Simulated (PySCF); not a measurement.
PySCF input (M06-2X/def2-TZVPD):

```python
from pyscf import gto, scf, dft

mol = gto.M(
    atom='''
    C     0.00313871    0.00322016    0.46466816
    C     0.00177110    1.41418985   -0.05949539
    H    -0.00580762    1.46685517   -1.19524775
    H    -0.87855294    1.98317546    0.26908926
    H     0.88819067    1.98046155    0.25717418
    C     1.22363514   -0.70949310   -0.05303159
    H     1.26834455   -0.74770811   -1.18850734
    H     2.15786680   -0.22632205    0.26389091
    H     1.27221630   -1.75500801    0.28046707
    C    -1.22641294   -0.70572957   -0.03650824
    H    -1.28655024   -0.74378352   -1.17127689
    H    -1.27370326   -1.75109721    0.29763699
    H    -2.15479637   -0.21969735    0.29297591
    ''',
    basis='def2-tzvpd',
    charge=-1,
    spin=0,
    verbose=4,
)

mf = dft.RKS(mol, xc='m062x').density_fit(auxbasis='def2-universal-jkfit')
mf.grids.level = 4
mf.conv_tol = 1e-9
mf.max_cycle = 100
mf.max_memory = 1500
mf.kernel()
if not mf.converged:
    mf = mf.newton()
    mf.kernel(mf.make_rdm1())
mf.analyze()
```

End of the output:

```
Extra cycle  E= -157.750136455038  delta_E= -1.51e-11  |g|= 1.86e-06  |ddm|= 0.000358
converged SCF energy = -157.750136455038
**** SCF Summaries ****
Total Energy =                        -157.750136455038358
Nuclear Repulsion Energy =             126.542397409152812
One-electron Energy =                 -467.716589135865945
Two-electron Energy =                  183.424055271674774
Two-electron Coulomb Energy =          208.553041859783320
DFT Exchange-Correlation Energy =      -25.128986588108543
HOMO-LUMO gap [eV] =                     4.040856320694460
**** MO energy ****
MO #1   energy= -10.3302422896303  occ= 2
MO #2   energy= -10.3302416025417  occ= 2
MO #3   energy= -10.3302294572858  occ= 2
MO #4   energy= -10.2816052572078  occ= 2
MO #5   energy= -0.682387702555509 occ= 2
MO #6   energy= -0.570475311228557 occ= 2
MO #7   energy= -0.570474313011951 occ= 2
MO #8   energy= -0.399137225518817 occ= 2
MO #9   energy= -0.302927059796825 occ= 2
MO #10  energy= -0.301406907724753 occ= 2
MO #11  energy= -0.301406030276744 occ= 2
MO #12  energy= -0.238221036152736 occ= 2
MO #13  energy= -0.23821983621684  occ= 2
MO #14  energy= -0.23082372591839  occ= 2
MO #15  energy= -0.176997300197627 occ= 2
MO #16  energy= -0.176997088784327 occ= 2
MO #17  energy= 0.0158942633032133 occ= 2
MO #18  energy= 0.164392995331214  occ= 0
MO #19  energy= 0.174663001163497  occ= 0
MO #20  energy= 0.174663800633048  occ= 0
MO #21  energy= 0.207013152031085  occ= 0
MO #22  energy= 0.231888809216053  occ= 0
MO #23  energy= 0.231888960155014  occ= 0
MO #24  energy= 0.246230311671923  occ= 0
MO #25  energy= 0.267439492000619  occ= 0
MO #26  energy= 0.267440110280299  occ= 0
MO #27  energy= 0.271865630940708  occ= 0
MO #28  energy= 0.284400522010194  occ= 0
MO #29  energy= 0.308591055185362  occ= 0
MO #30  energy= 0.308591270647222  occ= 0
MO #31  energy= 0.319789436972048  occ= 0
MO #32  energy= 0.319791079019177  occ= 0
MO #33  energy= 0.333201110154354  occ= 0
MO #34  energy= 0.34898876936995   occ= 0
MO #35  energy= 0.348989585352348  occ= 0
MO #36  energy= 0.38848520825714   occ= 0
MO #37  energy= 0.392521512287295  occ= 0
MO #38  energy= 0.398241290163374  occ= 0
MO #39  energy= 0.398241995767731  occ= 0
MO #40  energy= 0.409995779672244  occ= 0
MO #41  energy= 0.419144649645258  occ= 0
MO #42  energy= 0.419147467615587  occ= 0
MO #43  energy= 0.423002667943372  occ= 0
MO #44  energy= 0.433946213604623  occ= 0
MO #45  energy= 0.433947410874499  occ= 0
MO #46  energy= 0.451640123499239  occ= 0
MO #47  energy= 0.45164059446807   occ= 0
MO #48  energy= 0.461614226657382  occ= 0
MO #49  energy= 0.473767233289813  occ= 0
MO #50  energy= 0.477501214770316  occ= 0
MO #51  energy= 0.477502343880199  occ= 0
MO #52  energy= 0.501851278006041  occ= 0
MO #53  energy= 0.501853196072469  occ= 0
MO #54  energy= 0.506431835264641  occ= 0
MO #55  energy= 0.513050515193184  occ= 0
MO #56  energy= 0.513051159532049  occ= 0
MO #57  energy= 0.513732072290249  occ= 0
MO #58  energy= 0.532758605806915  occ= 0
MO #59  energy= 0.554865630320818  occ= 0
MO #60  energy= 0.554865845888888  occ= 0
MO #61  energy= 0.558752742014715  occ= 0
MO #62  energy= 0.558755014332114  occ= 0
MO #63  energy= 0.563235909053014  occ= 0
MO #64  energy= 0.588287950412281  occ= 0
MO #65  energy= 0.590826817334268  occ= 0
MO #66  energy= 0.59083089310949   occ= 0
MO #67  energy= 0.594169845194508  occ= 0
MO #68  energy= 0.594170015471282  occ= 0
MO #69  energy= 0.617036567568699  occ= 0
MO #70  energy= 0.617041381049268  occ= 0
MO #71  energy= 0.620974898513107  occ= 0
MO #72  energy= 0.651677087346264  occ= 0
MO #73  energy= 0.661878807537998  occ= 0
MO #74  energy= 0.66188418697449   occ= 0
MO #75  energy= 0.67169516225915   occ= 0
MO #76  energy= 0.685109798732776  occ= 0
MO #77  energy= 0.685113631135352  occ= 0
MO #78  energy= 0.706968337068128  occ= 0
MO #79  energy= 0.732397748931125  occ= 0
MO #80  energy= 0.732401574087383  occ= 0
MO #81  energy= 0.743214411542158  occ= 0
MO #82  energy= 0.770836075993104  occ= 0
MO #83  energy= 0.777720154633489  occ= 0
MO #84  energy= 0.777720888075755  occ= 0
MO #85  energy= 0.829928180207921  occ= 0
MO #86  energy= 0.8299358615335    occ= 0
MO #87  energy= 0.848221249388182  occ= 0
MO #88  energy= 0.859804633060855  occ= 0
MO #89  energy= 0.859805356192895  occ= 0
MO #90  energy= 0.870860934540164  occ= 0
MO #91  energy= 0.882755415332682  occ= 0
MO #92  energy= 0.906845526312046  occ= 0
MO #93  energy= 0.906847429816031  occ= 0
MO #94  energy= 0.916916726973362  occ= 0
MO #95  energy= 0.92094840754189   occ= 0
MO #96  energy= 0.92890297534022   occ= 0
MO #97  energy= 0.928904258361373  occ= 0
MO #98  energy= 0.958232388357049  occ= 0
MO #99  energy= 0.958233725253418  occ= 0
MO #100 energy= 0.964915534466155  occ= 0
MO #101 energy= 0.964916890299215  occ= 0
MO #102 energy= 0.986511447952175  occ= 0
MO #103 energy= 0.99224325158202   occ= 0
MO #104 energy= 1.08564989346394   occ= 0
MO #105 energy= 1.08565227228271   occ= 0
MO #106 energy= 1.14160868593112   occ= 0
MO #107 energy= 1.14422361034028   occ= 0
[...]
```
